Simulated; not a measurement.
Input file:

```yaml
crystal:
  periodic: [false, false, false]
  atoms:
    - {symbol: Si, position_ang: [0.000000, 0.000000, 0.000000]}
    - {symbol: As, position_ang: [0.000000, 0.000000, 5.218000]}
basis:
  gaussian: {orbitals: 6-31G, fitting: {mean_field: def2-universal-jkfit}}
total_charge: 1
correlation: {method: fic_mrcisd_q, electrons: all, active_space: {window: {electrons: 2, orbitals: 2}, states: [{multiplicity: 1, irrep: Sigma, weights: [1]}]}}
```

```sh
$ dft run in.yaml --threads 1 --pin off --events-out ev --progress --plain --max-ram 2393MiB
```

**Question.** What does the program do with this input?

**Answer.** Stopped by an error. The input was made wrong on purpose (irrep not in the group), so the run isn't a sound calculation of what was asked.
```
394 factors; integrals over basis functions are off by at most 1.4e-2 eV
mean field evaluation 1: about -68624.1274 eV, gradient 2.1e1 eV
mean field evaluation 2: about -68584.1562 eV, gradient 5.4e1 eV
mean field evaluation 4: about -68625.6102 eV, gradient 1.5e1 eV
mean field evaluation 8: about -68625.6104 eV, gradient 1.5e1 eV
mean field evaluation 16: about -68626.6897 eV, gradient 2.7e1 eV
mean field evaluation 32: about -68633.6798 eV, gradient 3.5e-1 eV
mean field evaluation 64: about -68633.1307 eV, gradient 1.2e-1 eV
mean field evaluation 96: about -68633.4674 eV, gradient 2.3e0 eV
mean field evaluation 128: about -68632.6922 eV, gradient 1.8e-1 eV
mean field evaluation 160: about -68633.1471 eV, gradient 1.1e0 eV
mean field evaluation 192: about -68632.6919 eV, gradient 2.8e-1 eV
mean field -68633.68067364 eV, -2522.2412431768 hartree, gradient 3.9e-7 eV, S^2 0.000000; 27 other end points of the search recorded, 0 dependent functions left out; unrestricted orbitals would lower it
reference -68633.68067364 eV, -2522.2412431768 hartree; 23, 23 occupied and 19, 19 virtual orbitals, 394 factors
Error: the irrep Sigma is not accepted for these orbitals, which take A1, B1, B2, A2, or 1 to 4
```

Timing: the calculation behind this (2 atoms in its input) lasted 8.5 s of wall time on one thread of Intel Xeon Platinum 8488C. The host was shared, so the time is rough. The program was a development build.
